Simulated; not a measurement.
in.yaml

```yaml
crystal:
  periodic: [false, false, false]
  atoms:
    - {symbol: Mo, position_ang: [0.000000, 0.000000, 0.000000]}
    - {symbol: B, position_ang: [0.000000, 0.000000, 1.774400]}
basis:
  gaussian: {orbitals: def2-SVP}
total_charge: 1
magnetization: {spin_polarized: false, initial_magnetization: 2}
correlation: {method: ccsdtq, electrons: outside_noble_gas}
```

```sh
$ dft run in.yaml --threads 2 --pin off --events-out ev --progress --plain --max-ram 16896MiB --backend cuda --devices 0, --max-vram 18GiB
```

The program prints:

```
786 factors; integrals over basis functions are off by at most 1.9e-7 eV
mean field evaluation 1: about -2493.7143 eV, gradient 3.0e1 eV
mean field evaluation 2: about -2493.8439 eV, gradient 2.9e1 eV
mean field evaluation 4: about -2495.9308 eV, gradient 8.7e0 eV
mean field evaluation 8: about -2496.1878 eV, gradient 4.2e-1 eV
mean field evaluation 16: about -2496.1912 eV, gradient 1.5e-6 eV
mean field evaluation 32: about -2494.5206 eV, gradient 2.2e1 eV
mean field evaluation 64: about -2496.1912 eV, gradient 1.4e-4 eV
mean field evaluation 96: about -2496.1911 eV, gradient 8.8e-2 eV
mean field evaluation 128: about -2496.0913 eV, gradient 1.0e0 eV
mean field evaluation 160: about -2495.6496 eV, gradient 1.4e-4 eV
...
mean field -2496.19117995 eV, -91.7333338839 hartree, gradient 1.5e-6 eV, S^2 2.000000; 27 other end points of the search recorded, 0 dependent functions left out
...
determinant -2496.19117995 eV, -91.7333338839 hartree, with singles and doubles -2501.87149421 eV, -91.9420815830 hartree
determinant -2495.64983936 eV, -91.7134399844 hartree, with singles and doubles -2501.13264266 eV, -91.9149292890 hartree
determinant -2495.64957904 eV, -91.7134304177 hartree, with singles and doubles -2501.17351970 eV, -91.9164314927 hartree
determinant -2495.38481863 eV, -91.7037006519 hartree, with singles and doubles -2501.26007200 eV, -91.9196122310 hartree
determinant -2494.92785687 eV, -91.6869076172 hartree, with singles and doubles -2500.28759013 eV, -91.8838741816 hartree
determinant -2494.64129007 eV, -91.6763764813 hartree, with singles and doubles -2499.66969352 eV, -91.8611668998 hartree
determinant -2494.45187636 eV, -91.6694156559 hartree, with singles and doubles -2499.89568632 eV, -91.8694719822 hartree
determinant -2494.10736632 eV, -91.6567551456 hartree, with singles and doubles -2499.46701675 eV, -91.8537186660 hartree
determinant -2492.98168221 eV, -91.6153870176 hartree, with singles and doubles -2498.46539551 eV, -91.8169097644 hartree
determinant -2492.95787920 eV, -91.6145122732 hartree, with singles and doubles -2498.37643293 eV, -91.8136404497 hartree
determinant -2492.88922775 eV, -91.6119893789 hartree, with singles and doubles -2498.06778331 eV, -91.8022977856 hartree
determinant -2492.87931840 eV, -91.6116252170 hartree, with singles and doubles -2497.87374864 eV, -91.7951671428 hartree
determinant -2492.86932502 eV, -91.6112579669 hartree, with singles and doubles -2498.33692475 eV, -91.8121885511 hartree
determinant -2492.84958826 eV, -91.6105326546 hartree, with singles and doubles -2497.87381756 eV, -91.7951696755 hartree
unrestricted determinant -2496.77878482 eV, -91.7549279647 hartree, S^2 3.3840
5 core orbitals not correlated: weight in the atoms' cores, before any rotation towards them, 0.997 or more for the frozen orbitals, at most 0.002 for the correlated occupied ones
reference -2496.19117995 eV, -91.7333338839 hartree; 5, 3 occupied and 35, 37 virtual orbitals, 786 factors
second order -5.48448772 eV of doubles, -0.04651724 eV of singles
...
cycle  19  -6.14167208 eV  change   -2.9e-5 eV  update   3.8e-5
cycle  20  -6.14173357 eV  change   -6.1e-5 eV  update   2.6e-5
cycle  21  -6.14174924 eV  change   -1.6e-5 eV  update   1.6e-5
cycle  22  -6.14174829 eV  change    9.5e-7 eV  update   1.1e-5
cycle  23  -6.14174551 eV  change    2.8e-6 eV  update   7.5e-6
cycle  24  -6.14173646 eV  change    9.1e-6 eV  update   4.5e-6
cycle  25  -6.14173628 eV  change    1.8e-7 eV  update   2.5e-6
cycle  26  -6.14173750 eV  change   -1.2e-6 eV  update   1.6e-6
cycle  27  -6.14173846 eV  change   -9.6e-7 eV  update   1.2e-6
cycle  28  -6.14173895 eV  change   -4.9e-7 eV  update   8.5e-7
Total energy: -2502.33291890 eV, -91.9590386272 hartree
```

The T1 diagnostic is 0.050.

Ran on 2 threads of AMD EPYC 7R13 with a shared H100 80 GB, shared host: 67 s wall, 0.89 GiB peak host memory.
